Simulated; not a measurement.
Input (RPA@PBE/cc-pV(Q+d)Z): A basis named .json is the Basis Set Exchange file of that set.

Input:
```yaml
crystal:
  periodic: [false, false, false]
  atoms:
    - {symbol: C, position_ang: [-0.07275672, 1.12916893, 0.00212857]}
    - {symbol: S, position_ang: [-0.04234019, -0.64860717, -0.00102657]}
    - {symbol: H, position_ang: [1.30459006, -0.82487224, -0.00447189]}
    - {symbol: H, position_ang: [-1.11267682, 1.44681760, 0.00510357]}
    - {symbol: H, position_ang: [0.46310493, 1.48883727, 0.88953771]}
    - {symbol: H, position_ang: [0.45896518, 1.49191853, -0.88651564]}
basis:
  gaussian:
    orbitals: cc-pV_Q+d_Z.json
hamiltonian:
  xc: pbe
total_charge: 1
magnetization: {spin_polarized: true, initial_magnetization: 1}
correlation: {method: rpa, electrons: outside_noble_gas}
```

End of the output:

```
Functional definition: PBE
integrals: 0.58 GiB planned
1390 factors; integrals over basis functions are off by at most 1.2e-3 eV
mean field: 1.28 GiB planned
mean field evaluation 1: about -11909.0503 eV, gradient 5.6e1 eV
mean field evaluation 2: about -11909.0473 eV, gradient 5.6e1 eV
mean field evaluation 4: about -11920.8580 eV, gradient 1.9e1 eV
mean field evaluation 8: about -11923.1592 eV, gradient 5.1e-1 eV
mean field evaluation 16: about -11923.1599 eV, gradient 1.1e-4 eV
mean field evaluation 32: about -11896.0688 eV, gradient 3.8e1 eV
mean field -11923.15993375 eV, -438.1680457572 hartree, gradient 6.6e-6 eV, S^2 0.753998; 0 other end points of the search recorded, 0 dependent functions left out
6 core orbitals not correlated
reference -11903.14954567 eV, -437.4326775589 hartree; 7, 6 occupied and 226, 227 virtual orbitals, 1390 factors
Total energy: -11920.57069526 eV, -438.0728929977 hartree
```
